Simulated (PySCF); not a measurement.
# NClO: electronic excitations at several levels of theory

How much do the electronic excitations of NClO (`O=NCl`) depend on the level of theory, and what does each level cost?

Computed with PySCF 2.14.0, with density-fitted response routines of our own, on a single molecule in the gas phase. Atoms count from 0, in the outputs and in this text.

### Step 1. The molecule as given

3 atoms, charge 0, multiplicity 1; geometry from: GFN2-xTB.

Bonds of the start (Å): O0–N1 1.16, N1–Cl2 1.79.

### Step 2. Geometry optimisation at PBE0-D3(BJ)/def2-TZVP

The job: settings as JSON, then the geometry in Å.

```
{"job": {"xc": "PBE0", "basis": "def2-TZVP", "d3": "d3bj", "grid": 2, "kind": "geom"}, "charge": 0, "multiplicity": 1}
O     -1.552230    -0.209400    -0.005620
N     -0.683130     0.563760    -0.005570
Cl     0.970380    -0.128230     0.004740
```

Log:

```text
step   0  E = -589.86471261  max force = 0.047567
step   1  E = -589.86710029  max force = 0.027657
step   2  E = -589.86898533  max force = 0.009977
step   3  E = -589.86906578  max force = 0.001215
step   4  E = -589.86906830  max force = 0.000063
optimisation converged
```

Wall time 5.8 s (2 threads of Intel Xeon 6975P-C (Granite Rapids), shared host).

The steps of the relaxation:

| step | energy from step 0 (eV) | largest force component (eV/Å) |
| --- | --- | --- |
| 0 | 0.0000 | 2.4460 |
| 1 | -0.0650 | 1.4222 |
| 2 | -0.1163 | 0.5130 |
| 3 | -0.1185 | 0.0625 |
| 4 | -0.1185 | 0.0032 |

Distances of close pairs at the start and the end, largest changes first:

| bond | before (Å) | after (Å) | change (Å) |
| --- | --- | --- | --- |
| N1–Cl2 | 1.792 | 1.944 | +0.151 |
| O0–N1 | 1.163 | 1.127 | -0.037 |

The end geometry stands in the next job.

| at the end point | value |
| --- | --- |
| point group (found at 0.08 Å tolerance) | Cs |
| rotational constants (GHz, main isotopes) | 89.968, 5.878, 5.518 |
| dipole moment (D) | 1.79 |

### Step 3. Ultraviolet spectrum: CAM-B3LYP/def2-TZVPD

The job: settings as JSON, then the geometry in Å.

```
{"job": {"kind": "uv", "xc": "CAM-B3LYP", "basis": "def2-TZVPD", "nstates": 12, "ntriplets": 4}, "charge": 0, "multiplicity": 1}
O     -1.562299    -0.203129    -0.005874
N     -0.751994     0.579619    -0.006068
Cl     1.049313    -0.150360     0.005492
```

With the program's defaults for keys left out, this is: TDDFT CAM-B3LYP/def2-TZVPD, vertical, gas phase, core orbitals frozen in the response.

Log:

```text
coarse grid: 3776 points
cycle   1  E = -589.9727264969  dE =  4.209e-01  |g| = 8.067e-01  |ddm| = 1.507e+00
cycle   2  E = -589.5776854424  dE =  3.950e-01  |g| = 1.649e+00  |ddm| = 1.303e+00
cycle   3  E = -590.1203365988  dE = -5.427e-01  |g| = 1.850e-01  |ddm| = 8.642e-01
cycle   4  E = -590.1214468996  dE = -1.110e-03  |g| = 1.586e-01  |ddm| = 1.878e-01
cycle   5  E = -590.1267894994  dE = -5.343e-03  |g| = 1.379e-02  |ddm| = 9.039e-02
cycle   6  E = -590.1268984741  dE = -1.090e-04  |g| = 4.381e-03  |ddm| = 1.821e-02
cycle   7  E = -590.1269272048  dE = -2.873e-05  |g| = 1.915e-03  |ddm| = 1.282e-02
cycle   8  E = -590.1269323488  dE = -5.144e-06  |g| = 4.623e-04  |ddm| = 6.340e-03
final grid: 33952 points
cycle   9  E = -590.1245465742  dE = -2.315e-06  |g| = 3.219e-03  |ddm| = 1.269e-02
cycle  10  E = -590.1245437973  dE =  2.777e-06  |g| = 5.022e-03  |ddm| = 3.866e-03
cycle  11  E = -590.1245482182  dE = -4.421e-06  |g| = 5.534e-04  |ddm| = 2.285e-03
cycle  12  E = -590.1245482610  dE = -4.276e-08  |g| = 2.258e-04  |ddm| = 3.867e-04
cycle  13  E = -590.1245482754  dE = -1.441e-08  |g| = 5.204e-05  |ddm| = 2.020e-04
cycle  14  E = -590.1245482782  dE = -2.799e-09  |g| = 1.950e-05  |ddm| = 1.148e-04
cycle  15  E = -590.1245482787  dE = -5.231e-10  |g| = 4.547e-06  |ddm| = 6.413e-05
converged SCF energy = -590.1245482787

Static polarisability (au): isotropic 33.374, principal 22.677 25.319 52.125

Singlet excitations
state   eV       nm        f      main configurations
  1   2.7112    457.3   0.00015   H->L 0.96
  2   4.0883    303.3   0.00002   H-1->L 0.96
  3   4.2731    290.2   0.00045   H-2->L 0.78, H->L+1 0.21
  4   5.0368    246.2   0.00184   H-1->L+1 0.92
  5   5.1204    242.1   0.00039   H-2->L+1 0.99
  6   6.6313    187.0   0.46520   H->L+1 0.64, H-2->L 0.20
  7   8.5029    145.8   0.05671   H->L+2 0.70, H->L+5 0.16
  8   8.9286    138.9   0.05162   H->L+5 0.22, H-1->L+3 0.20, H-1->L+5 0.19
  9   8.9664    138.3   0.00347   H->L+4 0.95
 10   9.0481    137.0   0.02120   H->L+3 0.66, H->L+5 0.22
 11   9.1015    136.2   0.00183   H-3->L 0.69, H-5->L 0.22
 12   9.1390    135.7   0.11664   H->L+5 0.34, H-1->L+3 0.28, H-1->L+5 0.16

Triplet excitations (Tamm-Dancoff, eV): 1.9370 3.1954 3.8792 3.9563
```

Run time: 3.2 s. Hardware: 2 threads of Intel Xeon 6975P-C (Granite Rapids), shared host.

The orbitals next to the gap, with their largest atomic shares:

| orbital | eV | atoms |
| --- | --- | --- |
| HOMO−3 | -16.99 | N1 50 %, O0 39 %, Cl2 11 % |
| HOMO−2 | -10.64 | Cl2 87 %, N1 8 %, O0 5 % |
| HOMO−1 | -10.51 | Cl2 89 %, O0 6 %, N1 5 % |
| HOMO | -9.97 | Cl2 48 %, N1 28 %, O0 24 % |
| LUMO | -2.45 | N1 53 %, O0 39 %, Cl2 8 % |
| LUMO+1 | -1.09 | Cl2 42 %, N1 40 %, O0 18 % |
| LUMO+2 | 1.41 | O0 54 %, Cl2 36 %, N1 10 % |

With each of the 12 states as a Gaussian band of 0.4 eV half-width at 1/e, the curve within the window shown has maxima at 187 nm (ε 19,000), 137 nm (ε 7,800) L/(mol cm). Beyond the last state computed it falls off for lack of states. The curve at chosen wavelengths:

```
 nm  ε (L/mol/cm)
131          3512
149          2056
167           433
186         18780
204          2577
222            34
240            84
258            64
277            26
295            19
313            11
331             4
349             1
368             1
386             1
404             3
422             4
440             6
459             6
477             6
495             5
513             4
531             2
550             2
568             1
586             1
```

Ground-state properties from the same run:

| property | computed |
| --- | --- |
| dipole moment (D) | 1.80 |
| polarisability (Å³) | 4.95 |
| HOMO–LUMO gap (eV) | 7.53 |
| −ε(HOMO) (eV) | 9.97 |

### Step 4. Ultraviolet spectrum: PBE0/def2-TZVPD

The job: settings as JSON, then the geometry in Å.

```
{"job": {"kind": "uv", "xc": "PBE0", "basis": "def2-TZVPD", "nstates": 12, "ntriplets": 4}, "charge": 0, "multiplicity": 1}
O     -1.562299    -0.203129    -0.005874
N     -0.751994     0.579619    -0.006068
Cl     1.049313    -0.150360     0.005492
```

With the program's defaults for keys left out, this is: TDDFT PBE0/def2-TZVPD, vertical, gas phase, core orbitals frozen in the response.

Log:

```text
coarse grid: 3776 points
cycle   1  E = -589.7360894153  dE =  4.533e-01  |g| = 7.479e-01  |ddm| = 1.514e+00
cycle   2  E = -588.4858322391  dE =  1.250e+00  |g| = 2.368e+00  |ddm| = 1.773e+00
cycle   3  E = -589.7596110907  dE = -1.274e+00  |g| = 7.615e-01  |ddm| = 1.570e+00
cycle   4  E = -589.8580439281  dE = -9.843e-02  |g| = 2.224e-01  |ddm| = 5.265e-01
cycle   5  E = -589.8699929266  dE = -1.195e-02  |g| = 3.117e-02  |ddm| = 1.361e-01
cycle   6  E = -589.8702701121  dE = -2.772e-04  |g| = 7.085e-03  |ddm| = 2.457e-02
cycle   7  E = -589.8702873967  dE = -1.728e-05  |g| = 2.154e-03  |ddm| = 7.935e-03
cycle   8  E = -589.8702888535  dE = -1.457e-06  |g| = 5.497e-04  |ddm| = 1.973e-03
final grid: 33952 points
cycle   9  E = -589.8693825925  dE =  8.796e-06  |g| = 1.253e-02  |ddm| = 1.937e-02
cycle  10  E = -589.8692395220  dE =  1.431e-04  |g| = 3.077e-02  |ddm| = 1.914e-02
cycle  11  E = -589.8694080289  dE = -1.685e-04  |g| = 1.513e-03  |ddm| = 1.482e-02
cycle  12  E = -589.8694084797  dE = -4.508e-07  |g| = 8.193e-04  |ddm| = 1.631e-03
cycle  13  E = -589.8694086426  dE = -1.629e-07  |g| = 8.724e-05  |ddm| = 6.142e-04
cycle  14  E = -589.8694086445  dE = -1.981e-09  |g| = 1.476e-05  |ddm| = 8.265e-05
cycle  15  E = -589.8694086446  dE = -7.026e-11  |g| = 4.356e-06  |ddm| = 1.885e-05
converged SCF energy = -589.8694086446

Static polarisability (au): isotropic 33.022, principal 22.475 25.159 51.432

Singlet excitations
state   eV       nm        f      main configurations
  1   2.8028    442.4   0.00011   H->L 0.95
  2   3.7219    333.1   0.00002   H-1->L 0.95
  3   4.0933    302.9   0.00064   H-2->L 0.82, H->L+1 0.17
  4   5.1097    242.6   0.00191   H-1->L+1 0.88, H->L+1 0.11
  5   5.2546    236.0   0.00035   H-2->L+1 1.00
  6   6.7381    184.0   0.47072   H->L+1 0.64, H-2->L 0.15, H-1->L+1 0.09
  7   8.5638    144.8   0.03930   H->L+2 0.93
  8   8.9238    138.9   0.04645   H->L+3 0.75, H->L+4 0.09
  9   9.0223    137.4   0.00440   H->L+5 0.95
 10   9.0385    137.2   0.01931   H->L+4 0.36, H-1->L+2 0.24, H-1->L+3 0.19
 11   9.1148    136.0   0.12666   H->L+4 0.51, H-1->L+2 0.20, H-1->L+3 0.19
 12   9.1422    135.6   0.00030   H-3->L 0.75, H-5->L 0.16

Triplet excitations (Tamm-Dancoff, eV): 1.9802 3.3397 3.5598 3.5790
```

Wall time 2.7 s (2 threads of Intel Xeon 6975P-C (Granite Rapids), shared host).

In short: HOMO -8.65 eV, LUMO -3.68 eV; lowest singlet 2.80 eV.

### Step 5. Excited states and response: PBE/def2-TZVPD

The job: settings as JSON, then the geometry in Å.

```
{"job": {"kind": "uv", "xc": "PBE", "basis": "def2-TZVPD", "nstates": 12, "ntriplets": 4}, "charge": 0, "multiplicity": 1}
O     -1.562299    -0.203129    -0.005874
N     -0.751994     0.579619    -0.006068
Cl     1.049313    -0.150360     0.005492
```

With the program's defaults for keys left out, this is: TDDFT PBE/def2-TZVPD, vertical, gas phase, core orbitals frozen in the response.

Log:

```text
coarse grid: 3776 points
cycle   1  E = -589.7329405057  dE =  4.610e-01  |g| = 7.433e-01  |ddm| = 1.527e+00
cycle   2  E = -587.0906148096  dE =  2.642e+00  |g| = 2.949e+00  |ddm| = 2.242e+00
cycle   3  E = -589.3763638806  dE = -2.286e+00  |g| = 1.556e+00  |ddm| = 2.266e+00
cycle   4  E = -589.8187506665  dE = -4.424e-01  |g| = 3.879e-01  |ddm| = 1.072e+00
cycle   5  E = -589.8588967704  dE = -4.015e-02  |g| = 8.037e-02  |ddm| = 2.449e-01
cycle   6  E = -589.8603938350  dE = -1.497e-03  |g| = 3.359e-02  |ddm| = 5.010e-02
cycle   7  E = -589.8607256243  dE = -3.318e-04  |g| = 3.312e-03  |ddm| = 2.724e-02
cycle   8  E = -589.8607271943  dE = -1.570e-06  |g| = 1.690e-03  |ddm| = 2.585e-03
final grid: 33952 points
cycle   9  E = -589.8592337233  dE =  3.195e-05  |g| = 1.821e-02  |ddm| = 2.431e-02
cycle  10  E = -589.8586862718  dE =  5.475e-04  |g| = 5.880e-02  |ddm| = 2.903e-02
cycle  11  E = -589.8592817038  dE = -5.954e-04  |g| = 5.394e-03  |ddm| = 2.339e-02
cycle  12  E = -589.8592889843  dE = -7.281e-06  |g| = 1.978e-03  |ddm| = 5.448e-03
cycle  13  E = -589.8592899692  dE = -9.848e-07  |g| = 3.605e-04  |ddm| = 1.716e-03
cycle  14  E = -589.8592900018  dE = -3.263e-08  |g| = 5.234e-05  |ddm| = 3.250e-04
cycle  15  E = -589.8592900025  dE = -7.187e-10  |g| = 1.613e-05  |ddm| = 4.050e-05
converged SCF energy = -589.8592900025

Static polarisability (au): isotropic 33.928, principal 23.095 26.031 52.658

Singlet excitations
state   eV       nm        f      main configurations
  1   2.7906    444.3   0.00001   H->L 0.78, H-1->L 0.22
  2   2.9520    420.0   0.00008   H-1->L 0.78, H->L 0.22
  3   3.6374    340.9   0.00571   H-2->L 0.86, H->L+1 0.12
  4   4.8788    254.1   0.00121   H-1->L+1 0.83, H->L+1 0.17
  5   5.1822    239.3   0.00026   H-2->L+1 1.00
  6   6.6106    187.6   0.42735   H->L+1 0.61, H-1->L+1 0.13, H-2->L 0.11
  7   7.9682    155.6   0.01826   H->L+2 0.96
  8   8.2650    150.0   0.07718   H->L+3 0.61, H-1->L+2 0.34
  9   8.2941    149.5   0.02789   H-1->L+2 0.56, H->L+3 0.35
 10   8.4322    147.0   0.00759   H->L+4 1.00
 11   8.4959    145.9   0.04488   H->L+5 0.88
 12   8.5466    145.1   0.01430   H-2->L+2 0.99

Triplet excitations (Tamm-Dancoff, eV): 2.0878 2.7279 2.8317 3.6217
```

Wall time 2.5 s (2 threads of Intel Xeon 6975P-C (Granite Rapids), shared host).

In short: HOMO -7.34 eV, LUMO -4.82 eV; lowest singlet 2.79 eV.

### Step 6. TDDFT and polarisability: B3LYP/def2-TZVPD

The job: settings as JSON, then the geometry in Å.

```
{"job": {"kind": "uv", "xc": "B3LYP", "basis": "def2-TZVPD", "nstates": 12, "ntriplets": 4}, "charge": 0, "multiplicity": 1}
O     -1.562299    -0.203129    -0.005874
N     -0.751994     0.579619    -0.006068
Cl     1.049313    -0.150360     0.005492
```

Method: TDDFT B3LYP/def2-TZVPD, vertical, gas phase, core orbitals frozen in the response.

Log:

```text
coarse grid: 3776 points
cycle   1  E = -590.0418202873  dE =  4.582e-01  |g| = 7.706e-01  |ddm| = 1.522e+00
cycle   2  E = -588.5576334844  dE =  1.484e+00  |g| = 2.548e+00  |ddm| = 1.868e+00
cycle   3  E = -590.0103067971  dE = -1.453e+00  |g| = 9.386e-01  |ddm| = 1.719e+00
cycle   4  E = -590.1613176020  dE = -1.510e-01  |g| = 2.647e-01  |ddm| = 6.536e-01
cycle   5  E = -590.1787150472  dE = -1.740e-02  |g| = 3.953e-02  |ddm| = 1.656e-01
cycle   6  E = -590.1791367055  dE = -4.217e-04  |g| = 9.506e-03  |ddm| = 3.016e-02
cycle   7  E = -590.1791625222  dE = -2.582e-05  |g| = 2.432e-03  |ddm| = 9.450e-03
cycle   8  E = -590.1791641397  dE = -1.618e-06  |g| = 5.463e-04  |ddm| = 1.840e-03
final grid: 33952 points
cycle   9  E = -590.1767538123  dE = -7.529e-07  |g| = 5.262e-03  |ddm| = 1.584e-02
cycle  10  E = -590.1767320569  dE =  2.176e-05  |g| = 1.213e-02  |ddm| = 7.185e-03
cycle  11  E = -590.1767582909  dE = -2.623e-05  |g| = 7.786e-04  |ddm| = 5.070e-03
cycle  12  E = -590.1767583186  dE = -2.775e-08  |g| = 5.338e-04  |ddm| = 8.156e-04
cycle  13  E = -590.1767583990  dE = -8.039e-08  |g| = 5.485e-05  |ddm| = 4.465e-04
cycle  14  E = -590.1767583997  dE = -6.937e-10  |g| = 1.168e-05  |ddm| = 4.072e-05
converged SCF energy = -590.1767583997

Static polarisability (au): isotropic 33.503, principal 22.816 25.543 52.149

Singlet excitations
state   eV       nm        f      main configurations
  1   2.7704    447.5   0.00011   H->L 0.95
  2   3.5024    354.0   0.00002   H-1->L 0.95
  3   3.9213    316.2   0.00110   H-2->L 0.83, H->L+1 0.16
  4   4.9662    249.7   0.00153   H-1->L+1 0.87, H->L+1 0.12
  5   5.1282    241.8   0.00031   H-2->L+1 1.00
  6   6.6349    186.9   0.45542   H->L+1 0.63, H-2->L 0.14, H-1->L+1 0.10
  7   8.2886    149.6   0.03734   H->L+2 0.96
  8   8.6565    143.2   0.04234   H->L+3 0.83
  9   8.7484    141.7   0.05794   H-1->L+2 0.58, H-1->L+3 0.17, H->L+4 0.11
 10   8.7904    141.0   0.00438   H->L+5 0.98
 11   8.8607    139.9   0.08208   H->L+4 0.80, H-1->L+2 0.10
 12   8.9221    139.0   0.04788   H-2->L+2 0.81, H-2->L+3 0.16

Triplet excitations (Tamm-Dancoff, eV): 2.0032 3.2941 3.3674 3.4408
```

Wall time 2.6 s (2 threads of Intel Xeon 6975P-C (Granite Rapids), shared host).

In short: HOMO -8.44 eV, LUMO -3.99 eV; lowest singlet 2.77 eV.

### Step 7. Side by side: electronic excitations

Excitations and ground-state properties, with basis size and wall time:

| run | lowest singlet (eV) | brightest (eV) | f | gap (eV) | α (Å³) | μ (D) | functions | time |
| --- | --- | --- | --- | --- | --- | --- | --- | --- |
| CAM-B3LYP/def2-TZVPD | 2.71 | 6.63 | 0.465 | 7.53 | 4.95 | 1.80 | 123 | 3.2 s |
| PBE0/def2-TZVPD | 2.80 | 6.74 | 0.471 | 4.97 | 4.89 | 1.81 | 123 | 2.7 s |
| PBE/def2-TZVPD | 2.79 | 6.61 | 0.427 | 2.52 | 5.03 | 1.68 | 123 | 2.5 s |
| B3LYP/def2-TZVPD | 2.77 | 6.63 | 0.455 | 4.45 | 4.96 | 1.74 | 123 | 2.6 s |

### Step 8. Summary of results

| quantity | value |
| --- | --- |
| point group | Cs |
| rotational constants (main isotopes) | 89.97, 5.88, 5.52 GHz |
| lowest singlet (CAM-B3LYP/def2-TZVPD) | 2.71 eV (457 nm), f = 0.000 |
| brightest single state of those computed | state 6, 6.63 eV, f = 0.465 |
| lowest triplet | 1.94 eV |
| range of the lowest singlet | 2.71 to 2.80 eV |

**Reading.** Single values in the summary come from the first run of each kind that ended normally (CAM-B3LYP/def2-TZVPD), which need not be the best level. Over 4 steps the energy fell by 0.119 eV; of the close pairs, N1–Cl2 changed most, 1.792 to 1.944 Å. The first singlet state (HOMO→LUMO 0.96) lies at 2.71 eV and is dark; of the 12 states computed, the strongest absorption comes from state 6 at 6.63 eV. The lowest triplet lies 0.77 eV below the lowest singlet (triplets in Tamm-Dancoff, singlets in full TDDFT). The lowest singlet runs from 2.71 eV (CAM-B3LYP/def2-TZVPD) to 2.80 eV (PBE0/def2-TZVPD), while the orbital gap spans 2.52 to 7.53 eV: the excitation energy moves far less from run to run than the orbital gap does. The lowest state need not be the same one in every run.
